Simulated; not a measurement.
Results of PBEsol-D3(BJ) (PAW) for chalcopyrite CdSnP2.

Numerical settings: plane-wave cutoff 520 eV, 8×8×8 k mesh, Fermi–Dirac smearing 0.01 eV, scalar-relativistic PAW data made under PBE.

The volume scan:

```json
[
 {"V (Å³/atom)": "23.346", "E − E_lowest (meV/atom)": "9.19"},
 {"V (Å³/atom)": "23.833", "E − E_lowest (meV/atom)": "2.20"},
 {"V (Å³/atom)": "24.319", "E − E_lowest (meV/atom)": "0.00"},
 {"V (Å³/atom)": "24.806", "E − E_lowest (meV/atom)": "2.08"},
 {"V (Å³/atom)": "25.292", "E − E_lowest (meV/atom)": "7.98"}
]
```

Estimate the bulk modulus and its pressure derivative from these points.

V0 = 24.317 Å³/atom, B0 = 70.4 GPa, B′ = 4.6 (fit to the energies at full precision).

Shape and atoms are relaxed at each volume.

Note: the relaxation could not lower the start's symmetry, so the cell can be a saddle point above a distorted one; the bulk modulus comes from volumes at which shape and atoms were relaxed.

Spin–orbit coupling is not included.

The program is a first-principles code.
